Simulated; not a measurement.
# C2O2: geometry and frequencies at several levels, part 3 of 4

Aim: geometry and frequencies at several levels, for C2O2, with the cost of each level.

Gaussian bases. Earlier steps stand in the parts before.

## Step 7: Relaxation, LDA/def2-SVP

File input.yaml:

```yaml
crystal:
  periodic: [false, false, false]
  atoms:
    - { symbol: C, position_ang: [-0.1441554, -0.77595298, 1.55259743] }
    - { symbol: O, position_ang: [0.59460164, -1.57627957, 1.21085451] }
    - { symbol: C, position_ang: [-0.56950353, 1.73977988, -1.66600458] }
    - { symbol: O, position_ang: [-0.04471271, 0.85833267, -1.16454736] }
basis:
  gaussian: { orbitals: def2-SVP }
hamiltonian:
  xc: lda
relax:
  f_tol: 0.002
  max_steps: 150
```

The run is started by

```bash
$ dft run input.yaml --threads 2 --pin off --max-ram 5120MiB --backend cpu --events-out ev --progress --plain --runs-dir out
```

Standard output, cut to the lines that bear on the results:

```text
Warning: RAYON_NUM_THREADS=2 ignored (pool sized by the plan → 2); use --threads N
[...]
Functional definition: SPW92
[...]
602 factors; their error is unknown
[...]
mean field -6113.21036920 eV, -224.6563373854 hartree, gradient 8.9e-6 eV, S^2 0.000000; 0 other end points of the search recorded, 0 dependent functions left out
[...]
reference -6113.21038852 eV, -224.6563380953 hartree; 14, 14 occupied and 42, 42 virtual orbitals, 602 factors
[...]
Total energy: -6113.22883275 eV, -224.6570159083 hartree
Atom 0 at    -0.158871    -0.680217     1.395383 Å, force    -0.000056     0.000040     0.000050 eV/Å
Atom 1 at     0.587535    -1.502979     1.165975 Å, force     0.000063    -0.000026    -0.000084 eV/Å
Atom 2 at    -0.532652     1.671988    -1.552418 Å, force     0.000067    -0.000043    -0.000062 eV/Å
Atom 3 at    -0.059782     0.757087    -1.076040 Å, force    -0.000074     0.000029     0.000096 eV/Å
Dipole moment:     0.075496    -0.093850    -0.006399 e Å
```

Run time: 4.5 s. Hardware: 2 threads of Oxide Virtual Turin-like (Zen 5), shared host; peak memory 0.11 GiB.

Relaxation path:

```
step  energy from step 1 (eV)  largest force component (eV/Å)
   1                   0.0000                          0.6755
   2                   0.0039                          1.5427
   3                  -0.0094                          0.7180
   4                  -0.0143                          0.6320
   5                  -0.0164                          0.4084
   6                  -0.0177                          0.2463
   7                  -0.0184                          0.0023
   8                  -0.0184                          0.0025
   9                  -0.0184                          0.0186
  10                  -0.0184                          0.0044
  11                  -0.0184                          0.0001
```

Step 1 is the start. Step 2 was tried and not accepted.

Before: Bond lengths: C1–O2 1.142 Å, C3–O4 1.142 Å.

After: Bond lengths: C1–O2 1.134 Å, C3–O4 1.135 Å.

## Step 8: Frequencies, LDA/def2-SVP

File input.yaml:

```yaml
crystal:
  periodic: [false, false, false]
  atoms:
    - { symbol: C, position_ang: [-0.15887103, -0.68021651, 1.39538286] }
    - { symbol: O, position_ang: [0.58753463, -1.50297864, 1.16597483] }
    - { symbol: C, position_ang: [-0.53265177, 1.67198783, -1.55241781] }
    - { symbol: O, position_ang: [-0.05978182, 0.75708732, -1.07603988] }
basis:
  gaussian: { orbitals: def2-SVP }
hamiltonian:
  xc: lda
phonons: {}
```

The run is started by

```bash
$ dft run input.yaml --threads 2 --pin off --max-ram 5120MiB --backend cpu --events-out ev --progress --plain --runs-dir out
```

Standard output, cut to the lines that bear on the results:

```text
Warning: RAYON_NUM_THREADS=2 ignored (pool sized by the plan → 2); use --threads N
[...]
[... 1 set-up line as earlier in the session ...]
[...]
602 factors; their error is unknown
[...]
mean field -6113.22881780 eV, -224.6570153589 hartree, gradient 1.4e-5 eV, S^2 0.000000; 0 other end points of the search recorded, 0 dependent functions left out
[...]
reference -6113.22883664 eV, -224.6570160513 hartree; 14, 14 occupied and 42, 42 virtual orbitals, 602 factors
[...]
Atom 0 at    -0.158871    -0.680217     1.395383 Å, force    -0.000065     0.000042     0.000066 eV/Å
Atom 1 at     0.587535    -1.502979     1.165975 Å, force     0.000066    -0.000018    -0.000104 eV/Å
Atom 2 at    -0.532652     1.671988    -1.552418 Å, force     0.000062    -0.000034    -0.000068 eV/Å
Atom 3 at    -0.059782     0.757087    -1.076040 Å, force    -0.000063     0.000010     0.000106 eV/Å
Dipole moment:     0.075496    -0.093851    -0.006399 e Å
Vibrations: 29.16 34.84 56.47 128.45 2201.51 2205.87 cm⁻¹, zero-point energy 0.288653 eV
```

Wall time 5.5 s (2 threads of Oxide Virtual Turin-like (Zen 5), shared host); peak memory 0.098 GiB.

Harmonic frequencies (cm⁻¹; negative: imaginary): 29, 35, 56, 128, 2202, 2206.

## Step 9: Relaxation, PBE-D4/def2-SVP

File input.yaml:

```yaml
crystal:
  periodic: [false, false, false]
  atoms:
    - { symbol: C, position_ang: [-0.1441554, -0.77595298, 1.55259743] }
    - { symbol: O, position_ang: [0.59460164, -1.57627957, 1.21085451] }
    - { symbol: C, position_ang: [-0.56950353, 1.73977988, -1.66600458] }
    - { symbol: O, position_ang: [-0.04471271, 0.85833267, -1.16454736] }
basis:
  gaussian: { orbitals: def2-SVP }
hamiltonian:
  xc: pbe
  dispersion: d4
relax:
  f_tol: 0.002
  max_steps: 150
```

The run is started by

```bash
$ dft run input.yaml --threads 2 --pin off --max-ram 5120MiB --backend cpu --events-out ev --progress --plain --runs-dir out
```

Standard output, cut to the lines that bear on the results:

```text
Warning: RAYON_NUM_THREADS=2 ignored (pool sized by the plan → 2); use --threads N
[...]
[... 1 set-up line as earlier in the session ...]
[...]
602 factors; their error is unknown
[...]
mean field -6155.20971075 eV, -226.1997847190 hartree, gradient 1.1e-5 eV, S^2 0.000000; 0 other end points of the search recorded, 0 dependent functions left out
[...]
reference -6155.20973158 eV, -226.1997854846 hartree; 14, 14 occupied and 42, 42 virtual orbitals, 602 factors
[...]
Total energy: -6155.24842156 eV, -226.2012073152 hartree
Atom 0 at    -0.150713    -0.781124     1.546673 Å, force    -0.000001    -0.000024     0.000019 eV/Å
Atom 1 at     0.607556    -1.568734     1.218291 Å, force     0.000002     0.000018     0.000002 eV/Å
Atom 2 at    -0.548932     1.755154    -1.660804 Å, force     0.000005     0.000028    -0.000002 eV/Å
Atom 3 at    -0.071681     0.840585    -1.171259 Å, force    -0.000007    -0.000021    -0.000018 eV/Å
Dipole moment:     0.069988    -0.087341    -0.005140 e Å
```

It took 4.2 s on 2 threads of Oxide Virtual Turin-like (Zen 5), shared host; peak memory 0.11 GiB.

The steps of the relaxation:

| step | E - E(step 1) (eV) | largest force component (eV/Å) |
| --- | --- | --- |
| 1 | 0.0000 | 0.0029 |
| 2 | 0.0000 | 0.0098 |
| 3 | 0.0000 | 0.0046 |
| 4 | 0.0000 | 0.0067 |
| 5 | 0.0000 | 0.0139 |
| 6 | 0.0000 | 0.0108 |
| 7 | 0.0000 | 0.0022 |
| 8 | 0.0000 | 0.0017 |
| 9 | 0.0000 | 0.0055 |
| 10 | 0.0000 | 0.0022 |
| 11 | 0.0000 | 0.0000 |

Step 1 is the start. Step 2 was tried and not accepted.

Before: Bond lengths: C1–O2 1.142 Å, C3–O4 1.142 Å.

After: Bond lengths: C1–O2 1.142 Å, C3–O4 1.142 Å.

## Step 10: Frequencies, PBE-D4/def2-SVP

File input.yaml:

```yaml
crystal:
  periodic: [false, false, false]
  atoms:
    - { symbol: C, position_ang: [-0.15071334, -0.78112368, 1.54667261] }
    - { symbol: O, position_ang: [0.60755583, -1.56873436, 1.21829074] }
    - { symbol: C, position_ang: [-0.54893151, 1.7551535, -1.66080415] }
    - { symbol: O, position_ang: [-0.07168099, 0.84058453, -1.1712592] }
basis:
  gaussian: { orbitals: def2-SVP }
hamiltonian:
  xc: pbe
  dispersion: d4
phonons: {}
```

The run is started by

```bash
$ dft run input.yaml --threads 2 --pin off --max-ram 5120MiB --backend cpu --events-out ev --progress --plain --runs-dir out
```

Standard output, cut to the lines that bear on the results:

```text
Warning: RAYON_NUM_THREADS=2 ignored (pool sized by the plan → 2); use --threads N
[...]
[... 1 set-up line as earlier in the session ...]
[...]
602 factors; their error is unknown
[...]
mean field -6155.20971156 eV, -226.1997847487 hartree, gradient 1.3e-5 eV, S^2 0.000000; 0 other end points of the search recorded, 0 dependent functions left out
[...]
reference -6155.20973245 eV, -226.1997855166 hartree; 14, 14 occupied and 42, 42 virtual orbitals, 602 factors
[...]
602 factors; their error is unknown
[...]
Atom 0 at    -0.150713    -0.781124     1.546673 Å, force     0.000003    -0.000026     0.000015 eV/Å
Atom 1 at     0.607556    -1.568734     1.218291 Å, force    -0.000001     0.000019     0.000004 eV/Å
Atom 2 at    -0.548932     1.755154    -1.660804 Å, force     0.000004     0.000029    -0.000004 eV/Å
Atom 3 at    -0.071681     0.840585    -1.171259 Å, force    -0.000007    -0.000022    -0.000015 eV/Å
Dipole moment:     0.069988    -0.087341    -0.005140 e Å
Vibrations: 7.76 14.47 42.05 84.12 2156.27 2158.96 cm⁻¹, zero-point energy 0.276709 eV
```

Wall time 7.2 s (2 threads of Oxide Virtual Turin-like (Zen 5), shared host); peak memory 0.1 GiB.

Harmonic frequencies (cm⁻¹; negative: imaginary): 8, 14, 42, 84, 2156, 2159.

## Step 11: Relaxation, PBE0-D4/def2-TZVPP

File input.yaml:

```yaml
crystal:
  periodic: [false, false, false]
  atoms:
    - { symbol: C, position_ang: [-0.1441554, -0.77595298, 1.55259743] }
    - { symbol: O, position_ang: [0.59460164, -1.57627957, 1.21085451] }
    - { symbol: C, position_ang: [-0.56950353, 1.73977988, -1.66600458] }
    - { symbol: O, position_ang: [-0.04471271, 0.85833267, -1.16454736] }
basis:
  gaussian: { orbitals: def2-TZVPP }
hamiltonian:
  xc: pbe0
  dispersion: d4
relax:
  f_tol: 0.002
  max_steps: 150
```

The run is started by

```bash
$ dft run input.yaml --threads 2 --pin off --max-ram 5120MiB --backend cpu --events-out ev --progress --plain --runs-dir out
```

Standard output:

```text
Warning: RAYON_NUM_THREADS=2 ignored (pool sized by the plan → 2); use --threads N
[... 2 set-up lines as earlier in the session ...]
Functional definition: PBE0
  parameter a = 0.25
  parameter kappa = 0.804
  parameter beta = 0.06672455060314922
  exchange = (1 - a)*pbe_x(kappa = kappa, mu = beta*pi^2/3) + a*exact_x
  correlation = pbe_c(beta = beta)
662 factors; their error is unknown
mean field evaluation 1: about -6159.1094 eV, gradient 4.6e1 eV
mean field evaluation 2: about -6150.2391 eV, gradient 8.6e1 eV
mean field evaluation 4: about -6162.2819 eV, gradient 8.9e-1 eV
mean field evaluation 8: about -6162.3052 eV, gradient 2.3e-1 eV
mean field -6162.30529276 eV, -226.4605425483 hartree, gradient 2.8e-5 eV, S^2 0.000000; 0 other end points of the search recorded, 0 dependent functions left out
the calculation of the forces begins
reference -6162.30531726 eV, -226.4605434489 hartree; 14, 14 occupied and 110, 110 virtual orbitals, 662 factors
relax step   1: F+E_penalty+E_count = -6162.33867567 eV  Δ(F+E_penalty+E_count) = +0.000e0 eV  max|allowed force component| = 1.683e0 eV/Å  Δτ_max = 0.0000 Å  (23 SCF iters, accepted)
these checks for a lower state are left out or cut short: starts, cluster_reference, orbital_swaps, neighbouring_geometries, increment
662 factors; their error is unknown
mean field evaluation 16: about -6161.4671 eV, gradient 1.6e1 eV
mean field -6162.33521715 eV, -226.4616422495 hartree, gradient 2.4e-5 eV, S^2 0.000000; 0 other end points of the search recorded, 0 dependent functions left out
the calculation of the forces begins
reference -6162.33524217 eV, -226.4616431689 hartree; 14, 14 occupied and 110, 110 virtual orbitals, 662 factors
relax step   2: F+E_penalty+E_count = -6162.36544381 eV  Δ(F+E_penalty+E_count) = -2.677e-2 eV  max|allowed force component| = 9.970e-1 eV/Å  Δτ_max = 0.1950 Å  (33 SCF iters, accepted)
these checks for a lower state are left out or cut short: starts, cluster_reference, orbital_swaps, neighbouring_geometries, increment
662 factors; their error is unknown
mean field -6162.34783844 eV, -226.4621060732 hartree, gradient 2.6e-5 eV, S^2 0.000000; 0 other end points of the search recorded, 0 dependent functions left out
the calculation of the forces begins
reference -6162.34786334 eV, -226.4621069882 hartree; 14, 14 occupied and 110, 110 virtual orbitals, 662 factors
relax step   3: F+E_penalty+E_count = -6162.37971783 eV  Δ(F+E_penalty+E_count) = -1.427e-2 eV  max|allowed force component| = 2.731e-1 eV/Å  Δτ_max = 0.1164 Å  (34 SCF iters, accepted)
[... from here on, the SCF cycles and remarks between the steps are left out ...]
relax step   4: F+E_penalty+E_count = -6162.38032446 eV  Δ(F+E_penalty+E_count) = -6.066e-4 eV  max|allowed force component| = 2.476e-1 eV/Å  Δτ_max = 0.0208 Å  (28 SCF iters, accepted)
relax step   5: F+E_penalty+E_count = -6162.27153271 eV  Δ(F+E_penalty+E_count) = +1.088e-1 eV  max|allowed force component| = 3.207e0 eV/Å  Δτ_max = 0.1795 Å  (33 SCF iters, rejected (line search))
relax step   6: F+E_penalty+E_count = -6162.38133254 eV  Δ(F+E_penalty+E_count) = -1.008e-3 eV  max|allowed force component| = 4.900e-3 eV/Å  Δτ_max = 0.0496 Å  (29 SCF iters, accepted)
relax step   7: F+E_penalty+E_count = -6162.38135296 eV  Δ(F+E_penalty+E_count) = -2.042e-5 eV  max|allowed force component| = 6.634e-2 eV/Å  Δτ_max = 0.0113 Å  (29 SCF iters, accepted)
relax step   8: F+E_penalty+E_count = -6162.38148371 eV  Δ(F+E_penalty+E_count) = -1.308e-4 eV  max|allowed force component| = 2.768e-3 eV/Å  Δτ_max = 0.0221 Å  (28 SCF iters, accepted)
relax step   9: F+E_penalty+E_count = -6162.38135106 eV  Δ(F+E_penalty+E_count) = +1.326e-4 eV  max|allowed force component| = 1.448e-1 eV/Å  Δτ_max = 0.0280 Å  (29 SCF iters, rejected (line search))
relax step  10: F+E_penalty+E_count = -6162.38151623 eV  Δ(F+E_penalty+E_count) = -3.252e-5 eV  max|allowed force component| = 2.311e-3 eV/Å  Δτ_max = 0.0122 Å  (27 SCF iters, accepted)
relax step  11: F+E_penalty+E_count = -6162.38124562 eV  Δ(F+E_penalty+E_count) = +2.706e-4 eV  max|allowed force component| = 1.891e-1 eV/Å  Δτ_max = 0.0432 Å  (28 SCF iters, rejected (line search))
relax step  12: F+E_penalty+E_count = -6162.38152378 eV  Δ(F+E_penalty+E_count) = -7.549e-6 eV  max|allowed force component| = 3.135e-3 eV/Å  Δτ_max = 0.0032 Å  (28 SCF iters, accepted)
relax step  13: F+E_penalty+E_count = -6162.38104365 eV  Δ(F+E_penalty+E_count) = +4.801e-4 eV  max|allowed force component| = 2.061e-1 eV/Å  Δτ_max = 0.0464 Å  (28 SCF iters, rejected (line search))
relax step  14: F+E_penalty+E_count = -6162.38153118 eV  Δ(F+E_penalty+E_count) = -7.393e-6 eV  max|allowed force component| = 3.243e-3 eV/Å  Δτ_max = 0.0032 Å  (28 SCF iters, accepted)
relax step  15: F+E_penalty+E_count = -6162.38152061 eV  Δ(F+E_penalty+E_count) = +1.057e-5 eV  max|allowed force component| = 6.398e-2 eV/Å  Δτ_max = 0.0244 Å  (28 SCF iters, rejected (line search))
relax step  16: F+E_penalty+E_count = -6162.38155790 eV  Δ(F+E_penalty+E_count) = -2.673e-5 eV  max|allowed force component| = 1.257e-2 eV/Å  Δτ_max = 0.0120 Å  (27 SCF iters, accepted)
relax step  17: F+E_penalty+E_count = -6162.38157521 eV  Δ(F+E_penalty+E_count) = -1.731e-5 eV  max|allowed force component| = 2.585e-2 eV/Å  Δτ_max = 0.0122 Å  (28 SCF iters, accepted)
relax step  18: F+E_penalty+E_count = -6162.38159155 eV  Δ(F+E_penalty+E_count) = -1.634e-5 eV  max|allowed force component| = 2.853e-2 eV/Å  Δτ_max = 0.0090 Å  (28 SCF iters, accepted)
relax step  19: F+E_penalty+E_count = -6162.38160674 eV  Δ(F+E_penalty+E_count) = -1.519e-5 eV  max|allowed force component| = 5.232e-2 eV/Å  Δτ_max = 0.0137 Å  (27 SCF iters, accepted)
relax step  20: F+E_penalty+E_count = -6162.38162937 eV  Δ(F+E_penalty+E_count) = -2.263e-5 eV  max|allowed force component| = 4.092e-2 eV/Å  Δτ_max = 0.0097 Å  (27 SCF iters, accepted)
relax step  21: F+E_penalty+E_count = -6162.38165005 eV  Δ(F+E_penalty+E_count) = -2.068e-5 eV  max|allowed force component| = 4.410e-2 eV/Å  Δτ_max = 0.0142 Å  (27 SCF iters, accepted)
relax step  22: F+E_penalty+E_count = -6162.38166551 eV  Δ(F+E_penalty+E_count) = -1.546e-5 eV  max|allowed force component| = 3.443e-2 eV/Å  Δτ_max = 0.0104 Å  (29 SCF iters, accepted)
relax step  23: F+E_penalty+E_count = -6162.38167936 eV  Δ(F+E_penalty+E_count) = -1.385e-5 eV  max|allowed force component| = 1.957e-2 eV/Å  Δτ_max = 0.0072 Å  (29 SCF iters, accepted)
relax step  24: F+E_penalty+E_count = -6162.38168790 eV  Δ(F+E_penalty+E_count) = -8.542e-6 eV  max|allowed force component| = 6.007e-3 eV/Å  Δτ_max = 0.0077 Å  (28 SCF iters, accepted)
relax step  25: F+E_penalty+E_count = -6162.38169183 eV  Δ(F+E_penalty+E_count) = -3.930e-6 eV  max|allowed force component| = 1.890e-2 eV/Å  Δτ_max = 0.0095 Å  (28 SCF iters, accepted)
relax step  26: F+E_penalty+E_count = -6162.38169608 eV  Δ(F+E_penalty+E_count) = -4.250e-6 eV  max|allowed force component| = 7.817e-3 eV/Å  Δτ_max = 0.0055 Å  (29 SCF iters, accepted)
relax step  27: F+E_penalty+E_count = -6162.38169831 eV  Δ(F+E_penalty+E_count) = -2.228e-6 eV  max|allowed force component| = 5.403e-3 eV/Å  Δτ_max = 0.0054 Å  (29 SCF iters, accepted)
relax step  28: F+E_penalty+E_count = -6162.38169948 eV  Δ(F+E_penalty+E_count) = -1.167e-6 eV  max|allowed force component| = 1.421e-2 eV/Å  Δτ_max = 0.0085 Å  (29 SCF iters, accepted)
relax step  29: F+E_penalty+E_count = -6162.38170073 eV  Δ(F+E_penalty+E_count) = -1.252e-6 eV  max|allowed force component| = 4.137e-3 eV/Å  Δτ_max = 0.0002 Å  (30 SCF iters, accepted)
relax step  30: F+E_penalty+E_count = -6162.38170102 eV  Δ(F+E_penalty+E_count) = -2.924e-7 eV  max|allowed force component| = 6.159e-5 eV/Å  Δτ_max = 0.0009 Å  (30 SCF iters, accepted)
relax step  31: F+E_penalty+E_count = -6162.38170166 eV  Δ(F+E_penalty+E_count) = -6.397e-7 eV  max|allowed force component| = 5.058e-4 eV/Å  Δτ_max = 0.0037 Å  (28 SCF iters, accepted)
relax step  32: F+E_penalty+E_count = -6162.38170050 eV  Δ(F+E_penalty+E_count) = +1.164e-6 eV  max|allowed force component| = 1.568e-2 eV/Å  Δτ_max = 0.0087 Å  (28 SCF iters, rejected (line search))
relax step  33: F+E_penalty+E_count = -6162.38170205 eV  Δ(F+E_penalty+E_count) = -3.919e-7 eV  max|allowed force component| = 2.043e-3 eV/Å  Δτ_max = 0.0039 Å  (29 SCF iters, accepted)
relax step  34: F+E_penalty+E_count = -6162.38170215 eV  Δ(F+E_penalty+E_count) = -9.086e-8 eV  max|allowed force component| = 2.281e-3 eV/Å  Δτ_max = 0.0021 Å  (29 SCF iters, accepted)
these checks for a lower state are left out or cut short: starts, cluster_reference, orbital_swaps, neighbouring_geometries, increment
662 factors; their error is unknown
mean field evaluation 256: about -6162.3504 eV, gradient 1.3e-5 eV
mean field -6162.35038528 eV, -226.4621996679 hartree, gradient 1.3e-5 eV, S^2 0.000000; 0 other end points of the search recorded, 0 dependent functions left out
the calculation of the forces begins
reference -6162.35040988 eV, -226.4622005719 hartree; 14, 14 occupied and 110, 110 virtual orbitals, 662 factors
relax step  35: F+E_penalty+E_count = -6162.38170220 eV  Δ(F+E_penalty+E_count) = -5.080e-8 eV  max|allowed force component| = 8.328e-4 eV/Å  Δτ_max = 0.0006 Å  (30 SCF iters, accepted)
662 factors; their error is unknown
mean field -6162.35038528 eV, -226.4621996679 hartree, gradient 1.3e-5 eV, S^2 0.000000; 1 other end points of the search recorded, 0 dependent functions left out
the calculation of the forces begins
reference -6162.35040988 eV, -226.4622005719 hartree; 14, 14 occupied and 110, 110 virtual orbitals, 662 factors
Total energy: -6162.38172679 eV, -226.4633514473 hartree
Atom 0 at    -0.142379    -0.816922     1.569617 Å, force     0.000144    -0.000144    -0.000038 eV/Å
Atom 1 at     0.602341    -1.621869     1.326258 Å, force    -0.000145     0.000139     0.000043 eV/Å
Atom 2 at    -0.609769     1.802127    -1.605807 Å, force     0.000520    -0.000828     0.000216 eV/Å
Atom 3 at    -0.013962     0.882544    -1.357168 Å, force    -0.000519     0.000833    -0.000221 eV/Å
Dipole moment:     0.030556    -0.035830    -0.005319 e Å
```

Run time: 35 s. Hardware: 2 threads of Oxide Virtual Turin-like (Zen 5), shared host; peak memory 0.19 GiB.

Step by step:

| step | energy from step 1 (eV) | largest force component (eV/Å) |
| --- | --- | --- |
| 1 | 0.0000 | 1.6833 |
| 2 | -0.0268 | 0.9970 |
| 3 | -0.0410 | 0.2731 |
| 4 | -0.0416 | 0.2476 |
| 5 | 0.0671 | 3.2066 |
| 6 | -0.0427 | 0.0049 |
| 7 | -0.0427 | 0.0663 |
| 8 | -0.0428 | 0.0028 |
| 9 | -0.0427 | 0.1448 |
| 10 | -0.0428 | 0.0023 |
| 11 | -0.0426 | 0.1891 |
| 12 | -0.0428 | 0.0031 |
| 13 | -0.0424 | 0.2061 |
| 14 | -0.0429 | 0.0032 |
| 15 | -0.0428 | 0.0640 |
| 16 | -0.0429 | 0.0126 |
| 17 | -0.0429 | 0.0259 |
| 18 | -0.0429 | 0.0285 |
| 19 | -0.0429 | 0.0523 |
| 20 | -0.0430 | 0.0409 |
| 21 | -0.0430 | 0.0441 |
| 22 | -0.0430 | 0.0344 |
| 23 | -0.0430 | 0.0196 |
| 24 | -0.0430 | 0.0060 |
| 25 | -0.0430 | 0.0189 |
| 26 | -0.0430 | 0.0078 |
| 27 | -0.0430 | 0.0054 |
| 28 | -0.0430 | 0.0142 |
| 29 | -0.0430 | 0.0041 |
| 30 | -0.0430 | 0.0001 |
| 31 | -0.0430 | 0.0005 |
| 32 | -0.0430 | 0.0157 |
| 33 | -0.0430 | 0.0020 |
| 34 | -0.0430 | 0.0023 |
| 35 | -0.0430 | 0.0008 |

Step 1 is the start. Steps 5, 9, 11, 13, 15, 32 were tried and not accepted.

Before: Bond lengths: C1–O2 1.142 Å, C3–O4 1.142 Å.

After: Bond lengths: C1–O2 1.123 Å, C3–O4 1.124 Å.

[end of part 3 of 4]
